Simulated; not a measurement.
Mulliken charges of C2H2ClNS, SMILES `N=C(Cl)C=S` from PBE/def2-TZVPP (PBE0-D4/def2-TZVP geometry).

```
atom   x (Å)   y (Å)   z (Å)  charge (e)
  N1  -0.483   0.102   1.471      -0.112
  C2   0.195  -0.333   0.513       0.037
 Cl3   1.367  -1.587   0.784      -0.062
  C4   0.134   0.099  -0.910      -0.021
  S5  -0.856   1.242  -1.444      -0.121
  H6  -1.114   0.831   1.121       0.161
  H7   0.818  -0.422  -1.579       0.118
```

**Question.** By hand: the dipole of these point charges (1 e Å = 4.8032 D).

**Answer.** Σ q r = (-0.006, 0.006, -0.006) e Å, of length 0.010 e Å = 0.05 D.

**Question.** How does the dipole of the full density compare? (Estimate.)

**Answer.** Computed: (0.027, 0.055, -0.320) e Å, 1.56 D; the point charges give 0.03 times that, at 52° from its direction.

Point charges leave out the atoms' own dipoles, such as those of lone pairs, and Mulliken's split depends on the basis, so the two needn't agree.

Wall-clock times of runs on this molecule (7 atoms): PBE0-D4/def2-TZVPP single point, 3.9 s; PBE0-D4/def2-TZVP relaxation, 37 s; PBE0-D4/def2-TZVP vibrational analysis, 2.5 min. They ran on 2 threads of Arm Neoverse V1. The hosts were shared with other jobs. The program was a development build.
